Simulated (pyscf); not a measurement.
Elementary routes open to O=SiH₂ (SMILES O=[SiH2]) + H₂ (SMILES [H][H]) in the gas phase (singlet surface):
A. HO–SiH₃ (SMILES O[SiH3]) (H–H broken; H–O, H–Si formed)
B. SiH₂ (SMILES [SiH2]) [singlet] + H₂O (SMILES O) (O–Si, H–H broken; H–O, H–O formed)

PySCF, gas phase, ωB97X-D3(BJ)/def2-SVP geometries.

Task: Rank the routes by free-energy barrier at 900 K, lowest first, for ωB97M-D3(BJ)/def2-TZVP energies (ideal gas, 1 atm, RRHO with modes under 100 cm⁻¹ raised to 100, one conformer, R ln 2 for chiral ones without a mode under 150 cm⁻¹).

Result: A (195.7 kJ/mol), B (424.6 kJ/mol)

Route A is the fastest of these, ahead of the next by 228.9 kJ/mol. The most stable products are those of A (ΔG = -85.9 kJ/mol), so kinetics and thermodynamics agree. At 298 K A is still the fastest. B: On the product side the descent ends in an adduct with a O–Si contact, 82.9 kJ/mol under the separated species and 311.1 kJ/mol under the saddle at ωB97X-D3(BJ)/def2-TZVP. Only these routes are compared; each barrier is that of the saddle found, and lower ones may exist. One closed-shell reference is unstable to symmetry breaking; treat the single-reference values with care.
